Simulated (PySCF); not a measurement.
**One shape, several levels: AlCl (aluminium monochloride)**

We compute a comparison of 5 runs (MP2/cc-pVDZ, MP2/cc-pV(D+d)Z, MP2/cc-pVTZ, MP2/cc-pV(T+d)Z, MP2/cc-pVQZ) of AlCl (aluminium monochloride). The job is set up through a Python script.

Program for the calculation: PySCF 2.14.0.

**1. The structure to begin with**

The species is AlCl (2 atoms), meant as a singlet with charge 0. SMILES: `[Al][Cl]`. The bond length is the measured one.

Bond lengths: Al1–Cl2 2.130 Å.

**2. The energy at MP2/cc-pVDZ (run 1)**

The input, calc.py:

```python
from pyscf import gto, mp

molecule = gto.M(
    atom='Al 0.000000 0.000000 0.000000; Cl 0.000000 0.000000 2.130113',
    spin=0,
    basis='cc-pvdz',
    verbose=4,
    max_memory=1860,
)

hf = molecule.RHF()
hf.conv_tol = 1e-10
hf.kernel()
if not hf.converged:
    hf = hf.newton().run(hf.mo_coeff, hf.mo_occ)

pt = mp.MP2(hf, frozen=10).run()
energy = pt.e_tot
print('Final energy', energy)
```

Launch:

```console
$ OMP_NUM_THREADS=1 python calc.py
```

Output:

```text
PySCF version 2.14.0

[INPUT] num. atoms = 2
[INPUT] num. electrons = 30
[INPUT] charge = 0
[INPUT] spin (= nelec alpha-beta = 2S) = 0
[INPUT] symmetry False subgroup None
[INPUT] Mole.unit = angstrom
[INPUT] Symbol           X                Y                Z      unit          X                Y                Z       unit  Magmom
[INPUT]  1 Al     0.000000000000   0.000000000000   0.000000000000 AA    0.000000000000   0.000000000000   0.000000000000 Bohr   0.0
[INPUT]  2 Cl     0.000000000000   0.000000000000   2.130113000000 AA    0.000000000000   0.000000000000   4.025330184376 Bohr   0.0

nuclear repulsion = 54.9023284742734
number of shells = 10
number of NR pGTOs = 82
number of NR cGTOs = 36
basis = cc-pvdz
ecp = {}

******** <class 'pyscf.scf.hf.RHF'> ********
method = RHF
initial guess = minao
damping factor = 0
level_shift factor = 0
DIIS = <class 'pyscf.scf.diis.CDIIS'>
diis_start_cycle = 1
diis_space = 8
diis_damp = 0
SCF conv_tol = 1e-10
SCF conv_tol_grad = None
SCF max_cycles = 50
direct_scf = True
direct_scf_tol = 1e-13
Set gradient conv threshold to 1e-05
Initial guess from minao.
init E= -701.417094511324
  HOMO = -0.251465340289126  LUMO = 0.0224705031453971  gap/eV = 7.45417
cycle= 1 E= -701.456693360814  delta_E= -0.0396  |g|= 0.248  |ddm|= 0.987
  HOMO = -0.337467448112678  LUMO = 0.0227311641476036  gap/eV = 9.80150
cycle= 2 E= -701.48112106084  delta_E= -0.0244  |g|= 0.107  |ddm|= 0.47
  HOMO = -0.332653726543992  LUMO = 0.0356852554183722  gap/eV = 10.02301
cycle= 3 E= -701.484668099546  delta_E= -0.00355  |g|= 0.0152  |ddm|= 0.118
  HOMO = -0.329664450336042  LUMO = 0.0387712289695351  gap/eV = 10.02565
cycle= 4 E= -701.484897827665  delta_E= -0.00023  |g|= 0.00313  |ddm|= 0.0546
  HOMO = -0.329908811864196  LUMO = 0.0382179218941288  gap/eV = 10.01724
cycle= 5 E= -701.484907185476  delta_E= -9.36e-06  |g|= 0.000797  |ddm|= 0.0106
  HOMO = -0.329875974614489  LUMO = 0.0381783974430567  gap/eV = 10.01527
cycle= 6 E= -701.484907846773  delta_E= -6.61e-07  |g|= 0.000254  |ddm|= 0.00223
  HOMO = -0.329875819052353  LUMO = 0.038161066653826  gap/eV = 10.01479
cycle= 7 E= -701.484907914228  delta_E= -6.75e-08  |g|= 4.23e-05  |ddm|= 0.000722
  HOMO = -0.329858777973515  LUMO = 0.0381713852252995  gap/eV = 10.01461
cycle= 8 E= -701.484907915543  delta_E= -1.31e-09  |g|= 4.49e-06  |ddm|= 9.68e-05
  HOMO = -0.329859525709999  LUMO = 0.038171177718201  gap/eV = 10.01463
cycle= 9 E= -701.484907915557  delta_E= -1.34e-11  |g|= 6.23e-07  |ddm|= 1.18e-05
  HOMO = -0.32985953811672  LUMO = 0.0381711236687534  gap/eV = 10.01462
Extra cycle  E= -701.484907915557  delta_E= -6.82e-13  |g|= 2.12e-07  |ddm|= 1.35e-06
converged SCF energy = -701.484907915557

******** <class 'pyscf.mp.mp2.RMP2'> ********
nocc = 5, nmo = 26
frozen orbitals 10
E(RMP2) = -701.663161656344  E_corr = -0.17825374078645
E(SCS-RMP2) = -701.660926872315  E_corr = -0.176018956757701
E_corr(same-spin) = -0.0437140755992751
E_corr(oppo-spin) = -0.134539665187175
Final energy -701.6631616563436
```

Wall time 0.92 s (1 thread of Arm Neoverse V1, shared host); peak memory 0.12 GiB.

**3. The energy at MP2/cc-pV(D+d)Z (run 2)**

The input, input.py:

```python
from pyscf import gto, scf, mp

mol = gto.M(
    atom='''
Al   0.000000   0.000000   0.000000
Cl   0.000000   0.000000   2.130113
''',
    basis='cc-pv(d+d)z',
    max_memory=1860,
    verbose=3,
)

calc0 = scf.RHF(mol)
calc0.conv_tol = 1e-10
calc0.kernel()
if not calc0.converged:
    calc0 = calc0.newton().run(calc0.mo_coeff, calc0.mo_occ)

pt = mp.MP2(calc0, frozen=10).run()
etot = pt.e_tot
print('E = %.10f Eh' % etot)
```

Launch:

```console
$ OMP_NUM_THREADS=1 python input.py
```

Output:

```text
converged SCF energy = -701.488326959433
E(RMP2) = -701.670141451934  E_corr = -0.18181449250075
E(SCS-RMP2) = -701.667856024863  E_corr = -0.179529065429562
E = -701.6701414519 Eh
```

Wall time 1.1 s (1 thread of Arm Neoverse V1, shared host); peak memory 0.13 GiB.

Runs 3 to 4 aren't shown in full; the table further down has their settings and results.

**4. The energy at MP2/cc-pVQZ (run 5)**

The input, job.py:

```python
# aluminium monochloride
from pyscf import gto, mp

mol = gto.M(
    atom='Al 0.000000 0.000000 0.000000; Cl 0.000000 0.000000 2.130113',
    spin=0,
    verbose=4,
    max_memory=1860,
    basis='cc-pvqz',
    charge=0,
)

myscf = mol.RHF()
myscf.conv_tol = 1e-10
myscf.kernel()
if not myscf.converged:
    myscf = myscf.newton().run(myscf.mo_coeff, myscf.mo_occ)

pt = mp.MP2(myscf, frozen=10).run()
energy = pt.e_tot
print(f'total energy: {energy:.8f} hartree')
```

Launch:

```console
$ OMP_NUM_THREADS=1 python job.py
```

Output:

```text
PySCF version 2.14.0

[INPUT] num. atoms = 2
[INPUT] num. electrons = 30
[INPUT] charge = 0
[INPUT] spin (= nelec alpha-beta = 2S) = 0
[INPUT] symmetry False subgroup None
[INPUT] Mole.unit = angstrom
[INPUT] Symbol           X                Y                Z      unit          X                Y                Z       unit  Magmom
[INPUT]  1 Al     0.000000000000   0.000000000000   0.000000000000 AA    0.000000000000   0.000000000000   0.000000000000 Bohr   0.0
[INPUT]  2 Cl     0.000000000000   0.000000000000   2.130113000000 AA    0.000000000000   0.000000000000   4.025330184376 Bohr   0.0

nuclear repulsion = 54.9023284742734
number of shells = 28
number of NR pGTOs = 174
number of NR cGTOs = 118
basis = cc-pvqz
ecp = {}

******** <class 'pyscf.scf.hf.RHF'> ********
method = RHF
initial guess = minao
damping factor = 0
level_shift factor = 0
DIIS = <class 'pyscf.scf.diis.CDIIS'>
diis_start_cycle = 1
diis_space = 8
diis_damp = 0
SCF conv_tol = 1e-10
SCF conv_tol_grad = None
SCF max_cycles = 50
direct_scf = True
direct_scf_tol = 1e-13
Set gradient conv threshold to 1e-05
[... 1 set-up line as earlier in the session ...]
init E= -701.44186959911
  HOMO = -0.252073830520576  LUMO = 0.0155215609776165  gap/eV = 7.28164
cycle= 1 E= -701.488115092865  delta_E= -0.0462  |g|= 0.252  |ddm|=  1.1
  HOMO = -0.338527626449064  LUMO = 0.014506460784741  gap/eV = 9.60655
cycle= 2 E= -701.512070402993  delta_E= -0.024  |g|= 0.126  |ddm|= 0.492
  HOMO = -0.332960487598989  LUMO = 0.0264978735506328  gap/eV = 9.78136
cycle= 3 E= -701.515924604899  delta_E= -0.00385  |g|= 0.0192  |ddm|= 0.121
  HOMO = -0.330127783909354  LUMO = 0.0294883529242426  gap/eV = 9.78565
cycle= 4 E= -701.516225783609  delta_E= -0.000301  |g|= 0.00569  |ddm|= 0.0735
  HOMO = -0.329927164785634  LUMO = 0.0294691409629786  gap/eV = 9.77967
cycle= 5 E= -701.516253268629  delta_E= -2.75e-05  |g|= 0.00108  |ddm|= 0.025
  HOMO = -0.329988600494911  LUMO = 0.0293251008241246  gap/eV = 9.77742
cycle= 6 E= -701.516254432609  delta_E= -1.16e-06  |g|= 0.00031  |ddm|= 0.00398
  HOMO = -0.329951521443878  LUMO = 0.029327754884262  gap/eV = 9.77649
cycle= 7 E= -701.5162545379  delta_E= -1.05e-07  |g|= 6.32e-05  |ddm|= 0.00104
  HOMO = -0.32995219103044  LUMO = 0.0293228380350787  gap/eV = 9.77637
cycle= 8 E= -701.516254540434  delta_E= -2.53e-09  |g|= 1.61e-05  |ddm|= 0.000106
  HOMO = -0.329949587678971  LUMO = 0.0293246142470112  gap/eV = 9.77635
cycle= 9 E= -701.516254540597  delta_E= -1.63e-10  |g|= 3.22e-06  |ddm|= 5.52e-05
  HOMO = -0.329950117669295  LUMO = 0.0293244147077286  gap/eV = 9.77636
cycle= 10 E= -701.516254540605  delta_E= -8.41e-12  |g|= 6.38e-07  |ddm|= 1.24e-05
  HOMO = -0.32995009790632  LUMO = 0.0293244349698979  gap/eV = 9.77636
Extra cycle  E= -701.516254540606  delta_E= -6.82e-13  |g|= 2.29e-07  |ddm|= 1.21e-06
converged SCF energy = -701.516254540606

******** <class 'pyscf.mp.mp2.RMP2'> ********
nocc = 5, nmo = 108
frozen orbitals 10
E(RMP2) = -701.780723888578  E_corr = -0.264469347971962
E(SCS-RMP2) = -701.782789083643  E_corr = -0.266534543037449
E_corr(same-spin) = -0.0586484706102759
E_corr(oppo-spin) = -0.205820877361686
total energy: -701.78072389 hartree
```

It took 4.5 s on 1 thread of Arm Neoverse V1, shared host; peak memory 0.33 GiB.

**5. All runs side by side**

```csv
run,level,energy (Eh),dipole moment (D) of the reference,HOMO energy (eV),LUMO energy (eV),wall time
1,MP2/cc-pVDZ,-701.663162,1.53,-8.98,1.04,0.92 s
2,MP2/cc-pV(D+d)Z,-701.670141,1.52,-8.98,1.05,1.1 s
3,MP2/cc-pVTZ,-701.751399,1.43,-8.97,0.98,1.3 s
4,MP2/cc-pV(T+d)Z,-701.753497,1.42,-8.97,0.99,1.7 s
5,MP2/cc-pVQZ,-701.780724,1.46,-8.98,0.80,4.5 s
```

Convergence of the dipole moment (Hartree–Fock density) of singlet AlCl with the basis set, against the last point:

```csv
basis set,from the last (D),wall time
cc-pVDZ,+0.0693,0.92 s
cc-pV(D+d)Z,+0.0518,1.1 s
cc-pVTZ,-0.0308,1.3 s
cc-pV(T+d)Z,-0.0434,1.7 s
cc-pVQZ,+0.0000,4.5 s
```

Convergence of the total energy of singlet AlCl with the basis set, against the last point:

```csv
basis set,from the last (mEh),wall time
cc-pVDZ,+117.562,0.92 s
cc-pV(D+d)Z,+110.582,1.1 s
cc-pVTZ,+29.325,1.3 s
cc-pV(T+d)Z,+27.227,1.7 s
cc-pVQZ,+0.000,4.5 s
```

**6. What came out**

| quantity | value |
| --- | --- |
| run 5: total energy | -701.78072 Eh |
| run 5: dipole moment (Hartree–Fock density) | 1.46 D |
| run 5: HOMO energy (Hartree–Fock orbitals) | -8.98 eV |
| run 5: LUMO energy (Hartree–Fock orbitals) | 0.80 eV |
| run 5: HOMO–LUMO gap (Hartree–Fock orbitals) | 9.78 eV |
| run 5: correlation energy (10 core orbitals frozen) | -264.5 mEh |

For the dipole moment (Hartree–Fock density) of singlet AlCl to stay within 0.05 D of the last point, cc-pVTZ is the first point of the series from which all later ones do (1.3 s against 4.5 s). Over the runs the total energy spans 3.199 eV. All runs together took 9.6 s, the longest 4.5 s.
